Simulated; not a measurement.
**Nudged elastic band run: C$_{2}$H$_{7}$B**

Input:

```yaml
crystal:
  periodic: [false, false, false]
  atoms:
    - { symbol: B, position_ang: [0.124004, -0.04134, 0.307665] }
    - { symbol: H, position_ang: [-0.106657, -0.18831, 1.475798] }
    - { symbol: C, position_ang: [1.621651, 0.033681, -0.133084] }
    - { symbol: H, position_ang: [2.05867, -0.969393, -0.01106] }
    - { symbol: H, position_ang: [1.790807, 0.335878, -1.168742] }
    - { symbol: H, position_ang: [2.218419, 0.672556, 0.526184] }
    - { symbol: C, position_ang: [-1.097142, 0.026138, -0.665975] }
    - { symbol: H, position_ang: [-1.727634, -0.86526, -0.552463] }
    - { symbol: H, position_ang: [-1.755733, 0.85735, -0.380666] }
    - { symbol: H, position_ang: [-0.849985, 0.1386, -1.723458] }
basis:
  gaussian: { orbitals: def2-mTZVP }
hamiltonian:
  xc: b3lyp
neb:
  order_check: false
  images: 7
  f_tol: 0.5
  max_iterations: 60
  final_atoms:
    - { symbol: B, position_ang: [-1.72427151, 0.58039413, 0.54349823] }
    - { symbol: H, position_ang: [1.74319195, 0.29014121, 0.81707503] }
    - { symbol: C, position_ang: [2.62552742, -0.04408053, 0.27208] }
    - { symbol: H, position_ang: [2.47256195, -1.06288774, -0.08314519] }
    - { symbol: H, position_ang: [2.80107284, 0.61463117, -0.57799734] }
    - { symbol: H, position_ang: [3.49111378, -0.01872586, 0.93352508] }
    - { symbol: C, position_ang: [-2.19438236, 0.01725737, -0.80202929] }
    - { symbol: H, position_ang: [-2.27485009, -1.07679294, -0.75798033] }
    - { symbol: H, position_ang: [-3.17826291, 0.42326833, -1.07168597] }
    - { symbol: H, position_ang: [-1.48530107, 0.27669486, -1.59914122] }
  initial_path:
    images:
      - { positions_ang: [[0.124004, -0.04134, 0.307665], [-0.106657, -0.18831, 1.475798], [1.621651, 0.033681, -0.133084], [2.05867, -0.969393, -0.01106], [1.790807, 0.335878, -1.168742], [2.218419, 0.672556, 0.526184], [-1.097142, 0.026138, -0.665975], [-1.727634, -0.86526, -0.552463], [-1.755733, 0.85735, -0.380666], [-0.849985, 0.1386, -1.723458]] }
      - { positions_ang: [[0.09293773, -0.03078867, 0.23068435], [0.08444761, -0.14063291, 1.41289418], [1.66359354, 0.02485084, -0.05174776], [2.07335455, -0.98922826, -0.00213035], [1.75681722, 0.3780334, -1.0731492], [2.30359685, 0.63853378, 0.59058366], [-1.16909618, 0.01995731, -0.69993582], [-1.78245817, -0.88086563, -0.55716514], [-1.81381685, 0.86369869, -0.41024251], [-0.93297631, 0.11634145, -1.76559242]] }
      - { positions_ang: [[0.06187145, -0.02023734, 0.15370371], [0.27555223, -0.09295582, 1.34999035], [1.70553608, 0.01602069, 0.02958848], [2.0880391, -1.00906351, 0.0067993], [1.72282744, 0.4201888, -0.9775564], [2.38877471, 0.60451156, 0.65498332], [-1.24105036, 0.01377661, -0.73389665], [-1.83728234, -0.89647127, -0.56186727], [-1.8719007, 0.87004738, -0.43981902], [-1.01596762, 0.0940829, -1.80772683]] }
      - { positions_ang: [[0.03080518, -0.009686, 0.07672306], [0.46665684, -0.04527873, 1.28708653], [1.74747862, 0.00719053, 0.11092472], [2.10272365, -1.02889877, 0.01572896], [1.68883766, 0.46234421, -0.88196359], [2.47395256, 0.57048934, 0.71938298], [-1.31300453, 0.00759592, -0.76785747], [-1.89210651, -0.9120769, -0.56656941], [-1.92998455, 0.87639606, -0.46939552], [-1.09895893, 0.07182435, -1.84986125]] }
      - { positions_ang: [[-0.00026109, 0.00086533, -0.00025759], [0.65776146, 0.00239836, 1.2241827], [1.78942117, -0.00163963, 0.19226096], [2.1174082, -1.04873403, 0.02465861], [1.65484788, 0.50449961, -0.78637079], [2.55913042, 0.53646712, 0.78378265], [-1.38495871, 0.00141523, -0.80181829], [-1.94693067, -0.92768253, -0.57127155], [-1.9880684, 0.88274475, -0.49897203], [-1.18195024, 0.04956579, -1.89199567]] }
      - { positions_ang: [[-0.4312637, 0.14574753, 0.13568137], [0.92911908, 0.07433407, 1.12240579], [1.99844773, -0.01224985, 0.21221572], [2.20619664, -1.05227246, -0.00229234], [1.94140412, 0.5320325, -0.73427743], [2.79212626, 0.39766887, 0.82121825], [-1.58731462, 0.00537576, -0.80187104], [-2.02891053, -0.96496013, -0.61794875], [-2.28561702, 0.76787565, -0.64215052], [-1.25778795, 0.10634806, -1.81878206]] }
      - { positions_ang: [[-0.8622663, 0.29062973, 0.27162032], [1.2004767, 0.14626978, 1.02062887], [2.20747429, -0.02286008, 0.23217048], [2.29498508, -1.05581088, -0.02924329], [2.22796036, 0.55956539, -0.68218407], [3.0251221, 0.25887063, 0.85865386], [-1.78967053, 0.0093363, -0.80192379], [-2.11089038, -1.00223774, -0.66462594], [-2.58316565, 0.65300654, -0.785329], [-1.33362566, 0.16313033, -1.74556845]] }
      - { positions_ang: [[-1.29326891, 0.43551193, 0.40755928], [1.47183433, 0.21820549, 0.91885195], [2.41650086, -0.03347031, 0.25212524], [2.38377351, -1.05934931, -0.05619424], [2.5145166, 0.58709828, -0.6300907], [3.25811794, 0.12007238, 0.89608947], [-1.99202645, 0.01329683, -0.80197654], [-2.19287024, -1.03951534, -0.71130314], [-2.88071428, 0.53813744, -0.92850748], [-1.40946336, 0.21991259, -1.67235483]] }
      - { positions_ang: [[-1.72427151, 0.58039413, 0.54349823], [1.74319195, 0.29014121, 0.81707503], [2.62552742, -0.04408053, 0.27208], [2.47256195, -1.06288774, -0.08314519], [2.80107284, 0.61463117, -0.57799734], [3.49111378, -0.01872586, 0.93352508], [-2.19438236, 0.01725737, -0.80202929], [-2.27485009, -1.07679294, -0.75798033], [-3.17826291, 0.42326833, -1.07168597], [-1.48530107, 0.27669486, -1.59914122]] }
```

Launched with:

```bash
$ dft run input.yaml --threads 1 --pin off --max-ram 2048MiB --backend cpu --events-out ev --progress --plain --runs-dir out
```

Output, in part (warnings, iteration lines, the closing report on the highest movable image, with atoms numbered from 0):

```
NEB end point (image 0): max|allowed force component| = 1.051e-2 eV/Å (the criterion of neb.relax_end_points is 1.000e-1)
NEB end point (image 8): max|allowed force component| = 1.215e-2 eV/Å (the criterion of neb.relax_end_points is 1.000e-1)
NEB iter   1: max|band force component| = 6.527e0 eV/Å  barrier→ = 5.9331 eV  barrier← = 2.7192 eV  Δτ_max = 0.1994 Å  (223 SCF iters)
NEB iter   2: max|band force component| = 3.968e0 eV/Å  barrier→ = 4.8925 eV  barrier← = 1.6786 eV  Δτ_max = 0.1986 Å  (190 SCF iters)
NEB iter   3: max|band force component| = 2.506e0 eV/Å  barrier→ = 4.3300 eV  barrier← = 1.1161 eV  Δτ_max = 0.1982 Å  (183 SCF iters)
NEB iter   4: max|band force component| = 2.261e0 eV/Å  barrier→ = 4.8457 eV  barrier← = 1.6317 eV  Δτ_max = 0.2000 Å  (180 SCF iters)
NEB iter   5: max|band force component| = 2.037e1 eV/Å  barrier→ = 6.4405 eV  barrier← = 3.2266 eV  Δτ_max = 0.1016 Å  (181 SCF iters)
NEB iter   6: max|band force component| = 7.047e0 eV/Å  barrier→ = 4.6623 eV  barrier← = 1.4484 eV  Δτ_max = 0.2000 Å  (176 SCF iters)
NEB iter   7: max|band force component| = 3.145e0 eV/Å  barrier→ = 4.0162 eV  barrier← = 0.8023 eV  Δτ_max = 0.2000 Å  (180 SCF iters)
NEB iter   8: max|band force component| = 3.084e0 eV/Å  barrier→ = 4.3382 eV  barrier← = 1.1243 eV  Δτ_max = 0.1021 Å  (179 SCF iters)
NEB iter   9: max|band force component| = 1.537e0 eV/Å  barrier→ = 4.1710 eV  barrier← = 0.9571 eV  Δτ_max = 0.2000 Å  (166 SCF iters)
NEB iter  10: max|band force component| = 8.444e0 eV/Å  barrier→ = 4.4522 eV  barrier← = 1.2383 eV  Δτ_max = 0.1024 Å  (180 SCF iters)
NEB iter  11: max|band force component| = 2.891e0 eV/Å  barrier→ = 4.2978 eV  barrier← = 1.0839 eV  Δτ_max = 0.1756 Å  (171 SCF iters)
NEB iter  12: max|band force component| = 9.738e-1 eV/Å  barrier→ = 4.2683 eV  barrier← = 1.0544 eV  Δτ_max = 0.1317 Å  (168 SCF iters)
NEB iter  13: max|band force component| = 3.888e-1 eV/Å  barrier→ = 4.2445 eV  barrier← = 1.0305 eV  CI = image 3  Δτ_max = 0.0000 Å  (343 SCF iters)
Total energy: -2861.42317234 eV, -105.1553620412 hartree
Atom 0 at    -0.430611     0.336247     0.651361 Å, force     0.365876    -0.023746    -0.216355 eV/Å
Atom 1 at     0.705609     0.351719     1.125704 Å, force    -0.051182     0.100110     0.358716 eV/Å
Atom 2 at     1.646226    -0.035076     0.002750 Å, force    -0.351241    -0.082811    -0.075764 eV/Å
Atom 3 at     1.530650    -1.067964    -0.313021 Å, force     0.007516    -0.040945    -0.069463 eV/Å
Atom 4 at     1.672650     0.659404    -0.829036 Å, force     0.026703     0.057910    -0.085574 eV/Å
Atom 5 at     2.509292     0.083241     0.655488 Å, force    -0.081431     0.033321     0.065786 eV/Å
Atom 6 at    -1.174079     0.020925    -0.663259 Å, force    -0.089308    -0.063143    -0.013634 eV/Å
Atom 7 at    -1.392067    -1.059092    -0.638784 Å, force     0.075774    -0.012060    -0.004911 eV/Å
Atom 8 at    -2.156429     0.497379    -0.722824 Å, force     0.067994     0.036319     0.076905 eV/Å
Atom 9 at    -0.634841     0.213116    -1.594180 Å, force     0.029300    -0.004955    -0.035708 eV/Å
Dipole moment:     0.037038    -0.116480    -0.322957 e Å
```

The forces met the threshold. The threshold of 0.5 eV/Å is loose, so the images may lie well off the minimum-energy path. Neighbouring images differ by up to 3.4 eV, so the band resolves the path poorly. The order of the stationary point at the top wasn't checked. The orbitals stay closed-shell, which can raise the energy where a bond breaks towards radicals; this wasn't checked here.

Final band (atoms are numbered from 1 in the order of the input):

```json
{"image": "0", "path coordinate (Å)": "0.00", "energy (eV)": "0.00", "B1–H2 (Å)": "1.20", "B1–C3 (Å)": "1.56", "H2–C3 (Å)": "2.37"}
{"image": "1", "path coordinate (Å)": "0.80", "energy (eV)": "0.01", "B1–H2 (Å)": "1.20", "B1–C3 (Å)": "1.56", "H2–C3 (Å)": "2.39"}
{"image": "2", "path coordinate (Å)": "1.60", "energy (eV)": "0.84", "B1–H2 (Å)": "1.14", "B1–C3 (Å)": "1.62", "H2–C3 (Å)": "2.05"}
{"image": "3", "path coordinate (Å)": "2.40", "energy (eV)": "4.24", "B1–H2 (Å)": "1.23", "B1–C3 (Å)": "2.21", "H2–C3 (Å)": "1.52"}
{"image": "4", "path coordinate (Å)": "3.20", "energy (eV)": "3.45", "B1–H2 (Å)": "1.93", "B1–C3 (Å)": "2.82", "H2–C3 (Å)": "1.10"}
{"image": "5", "path coordinate (Å)": "3.99", "energy (eV)": "3.26", "B1–H2 (Å)": "2.60", "B1–C3 (Å)": "3.41", "H2–C3 (Å)": "1.09"}
{"image": "6", "path coordinate (Å)": "4.79", "energy (eV)": "3.22", "B1–H2 (Å)": "3.04", "B1–C3 (Å)": "3.87", "H2–C3 (Å)": "1.09"}
{"image": "7", "path coordinate (Å)": "5.59", "energy (eV)": "3.22", "B1–H2 (Å)": "3.26", "B1–C3 (Å)": "4.15", "H2–C3 (Å)": "1.09"}
{"image": "8", "path coordinate (Å)": "6.39", "energy (eV)": "3.21", "B1–H2 (Å)": "3.49", "B1–C3 (Å)": "4.40", "H2–C3 (Å)": "1.09"}
```

Time of the run: 3.9 min on 1 thread of Arm Neoverse V1, on a shared host, peak memory 0.16 GiB.
